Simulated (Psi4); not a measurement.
# NO2F (nitryl fluoride): BLYP/cc-pVTZ

What is the energy change on altering one bond length of NO2F (nitryl fluoride) at BLYP/cc-pVTZ? 

The calculation is run with Psi4 1.11.

### Step 1. Starting point

NO2F has 4 atoms, charge 0, and is taken as a singlet. SMILES: `O=[N+]([O-])F`. The shape is that of a PBE0-D4/def2-TZVP optimisation.

Bond lengths: O1–N2 1.170 Å, N2–O3 1.170 Å, N2–F4 1.442 Å. Angles: O1–N2–O3 135.6°, O1–N2–F4 112.2°, O3–N2–F4 112.2°.

### Step 2. A single-point energy at BLYP/cc-pVTZ

job.json reads:

```json
{
  "schema_name": "qcschema_input",
  "schema_version": 1,
  "molecule": {
    "schema_name": "qcschema_molecule",
    "schema_version": 2,
    "symbols": ["O", "N", "O", "F"],
    "geometry": [0.35581653, 0.888039, 2.11696569, 0.15064897, -0.13568234, 0.16845019, 0.90060568, -2.01951251, -0.71219998, -1.40707118, 1.26715585, -1.5732159],
    "molecular_charge": 0,
    "molecular_multiplicity": 1,
    "fix_symmetry": "c1"
  },
  "driver": "energy",
  "model": {
    "method": "blyp",
    "basis": "cc-pVTZ"
  },
  "keywords": {
    "reference": "rks",
    "puream": true,
    "e_convergence": 1e-09,
    "d_convergence": 1e-08,
    "scf_type": "pk",
    "dft_radial_points": 99,
    "dft_spherical_points": 590,
    "scf_properties": ["MULLIKEN_CHARGES", "MAYER_INDICES", "LOWDIN_CHARGES"]
  }
}
```

Started as:

```
psi4 --qcschema job.json -n 1 --memory 2200MB
```

stdout, shortened:

```text
[...]
  Running in c1 symmetry.
[...]
  Nuclear repulsion =  124.476506328331524
[...]
  Multiplicity = 1
[...]
  Nalpha       = 16
  Nbeta        = 16
[...]
    Number of basis functions: 120
[...]
   @RKS iter   1:  -304.82133363182356    1.46693e-01   6.53965e-03 DIIS/ADIIS
[...]
   @RKS iter  12:  -305.00329519287970   -2.27374e-13   1.88322e-09 DIIS
[...]
    Orbital Energies [Eh]
    ---------------------
    Doubly Occupied:
       1A    -24.323031     2A    -18.881344     3A    -18.881338
       4A    -14.333506     5A     -1.250715     6A     -1.095709
       7A     -1.078971     8A     -0.638878     9A     -0.567156
      10A     -0.557721    11A     -0.523089    12A     -0.390702
      13A     -0.375084    14A     -0.353004    15A     -0.344867
      16A     -0.303317
[...]
  @RKS Final Energy:  -305.00329519287970
   => Energetics <=
    Nuclear Repulsion Energy =            124.4765063283315243
    One-Electron Energy =                -666.4267506837818473
    Two-Electron Energy =                 271.3817687624348309
    DFT Exchange-Correlation Energy =     -34.4348195998642481
    Empirical Dispersion Energy =           0.0000000000000000
    VV10 Nonlocal Energy =                  0.0000000000000000
    Total Energy =                       -305.0032951928797047
[...]
 Multipole Moments:
 ------------------------------------------------------------------------------------
     Multipole            Electronic (a.u.)      Nuclear  (a.u.)        Total (a.u.)
 ------------------------------------------------------------------------------------
 L = 1.  Multiply by 2.5417464519 to convert [e a0] to [Debye]
 Dipole X            :         -0.5998222            0.6708565            0.0710343
 Dipole Y            :          0.5401691           -0.6041481           -0.0639790
 Dipole Z            :         -0.6706444            0.7500699            0.0794256
 Magnitude           :                                                    0.1242884
[...]
  Mulliken Charges: (a.u.)
   Center  Symbol    Alpha    Beta     Spin     Total
       1     O     4.06356  4.06356  0.00000 -0.12712
       2     N     3.28823  3.28823  0.00000  0.42353
       3     O     4.06356  4.06356  0.00000 -0.12711
       4     F     4.58465  4.58465  0.00000 -0.16930
   Total alpha = 16.00000, Total beta = 16.00000, Total charge = -0.00000
  Lowdin Charges: (a.u.)
   Center  Symbol    Alpha    Beta     Spin     Total
       1     O     3.93970  3.93970  0.00000  0.12060
       2     N     3.62494  3.62494  0.00000 -0.24988
[...]
```

The result, in JSON:

```text
{
 "driver": "energy",
 "model": {
  "method": "blyp",
  "basis": "cc-pVTZ"
 },
 "success": true,
 "return_result": -305.0032951928797,
 "properties": {
  "calcinfo_nbasis": 120,
  "calcinfo_nmo": 120,
  "calcinfo_nalpha": 16,
  "calcinfo_nbeta": 16,
  "calcinfo_natom": 4,
  "nuclear_repulsion_energy": 124.47650632833152,
  "return_energy": -305.0032951928797,
  "scf_one_electron_energy": -666.4267506837818,
  "scf_two_electron_energy": 271.38176876243483,
  "scf_xc_energy": -34.43481959986425,
  "scf_dipole_moment": [0.07103428910877485, -0.06397902969769786, 0.0794255549228039],
  "scf_total_energy": -305.0032951928797,
  "scf_iterations": 12
 }
}
```

Wall time 12 s (1 thread of Intel Xeon 6975P-C (Granite Rapids), shared host); peak memory 0.77 GiB.

### Step 3. The distorted shape

calc.py reads:

```python
import psi4

psi4.set_memory(2200000000)
psi4.set_num_threads(1)
psi4.core.set_output_file('psi4.out', False)

m = psi4.geometry("""
O      0.58952085     0.67757264     2.37826757
N      0.38435329    -0.34614869     0.42975207
O      1.13431000    -2.22997887    -0.45089810
F     -1.40707118     1.26715585    -1.57321590
units au
symmetry c1
""")

psi4.set_options({
    'basis': 'cc-pVTZ',
    'puream': True,
    'e_convergence': 1e-09,
    'd_convergence': 1e-08,
    'scf_type': 'pk',
    'dft_radial_points': 99,
    'dft_spherical_points': 590,
})

energy_value, wavefunction = psi4.energy('blyp', molecule=m, return_wfn=True)
psi4.oeprop(wavefunction, 'MULLIKEN_CHARGES', 'MAYER_INDICES', 'LOWDIN_CHARGES')
print(f'total energy {energy_value:.8f} hartree = {energy_value * 27.211386:.5f} eV')
```

Started as:

```
python calc.py
```

psi4.out, shortened:

```text
[...]
  Running in c1 symmetry.
[...]
  Nuclear repulsion =  118.641498282429524
[...]
  Multiplicity = 1
[...]
  Nalpha       = 16
  Nbeta        = 16
[...]
    Number of basis functions: 120
[...]
   @RKS iter   1:  -304.84606376595406   -4.43489e-02   6.14975e-03 ADIIS/DIIS
[...]
   @RKS iter  12:  -305.00443319122462   -9.09495e-13   1.68770e-09 DIIS
[...]
  @RKS Final Energy:  -305.00443319122462
   => Energetics <=
    Nuclear Repulsion Energy =            118.6414982824295237
    One-Electron Energy =                -654.9899544483307636
    Two-Electron Energy =                 265.7046006935382820
    DFT Exchange-Correlation Energy =     -34.3605777188617054
    Empirical Dispersion Energy =           0.0000000000000000
    VV10 Nonlocal Energy =                  0.0000000000000000
    Total Energy =                       -305.0044331912246207
[...]
 Multipole Moments:
 ------------------------------------------------------------------------------------
     Multipole            Electronic (a.u.)      Nuclear  (a.u.)        Total (a.u.)
 ------------------------------------------------------------------------------------
 L = 1.  Multiply by 2.5417464519 to convert [e a0] to [Debye]
 Dipole X            :         -0.4127142            0.7536606            0.3409463
 Dipole Y            :          0.3716676           -0.6787187           -0.3070511
 Dipole Z            :         -0.4614442            0.8426521            0.3812079
 Magnitude           :                                                    0.5965268
[...]
  Mulliken Charges: (a.u.)
   Center  Symbol    Alpha    Beta     Spin     Total
       1     O     4.03799  4.03799  0.00000 -0.07598
       2     N     3.29235  3.29235  0.00000  0.41530
       3     O     4.03799  4.03799  0.00000 -0.07598
       4     F     4.63167  4.63167  0.00000 -0.26333
   Total alpha = 16.00000, Total beta = 16.00000, Total charge =  0.00000
  Lowdin Charges: (a.u.)
   Center  Symbol    Alpha    Beta     Spin     Total
       1     O     3.92065  3.92065  0.00000  0.15871
       2     N     3.57313  3.57313  0.00000 -0.14626
[...]
```

Standard output:

```text
total energy -305.00443319 hartree = -8299.59336 eV
```

It took 11 s on 1 thread of Intel Xeon 6975P-C (Granite Rapids), shared host; peak memory 0.76 GiB.

### Step 4. What came out

Level: BLYP/cc-pVTZ.

| quantity | value |
| --- | --- |
| first shape: total energy | -305.00330 Eh |
| first shape: dipole moment | 0.32 D |
| first shape: HOMO energy | -8.25 eV |
| first shape: LUMO energy | -3.40 eV |
| first shape: HOMO–LUMO gap | 4.86 eV |
| distorted shape: total energy | -305.00443 Eh |
| distorted shape: dipole moment | 1.52 D |
| distorted shape: HOMO energy | -8.45 eV |
| distorted shape: LUMO energy | -3.96 eV |
| distorted shape: HOMO–LUMO gap | 4.49 eV |
| energy change with the N2–F4 bond stretched from 1.442 to 1.659 Å | -0.031 eV |

With the N2–F4 bond stretched from 1.442 to 1.659 Å the energy falls by 0.03 eV (0.7 kcal/mol). The first shape isn't relaxed at this level, so the change isn't measured from a minimum. Mulliken charges (distorted shape) run from -0.26 on F4 to +0.42 on N2.
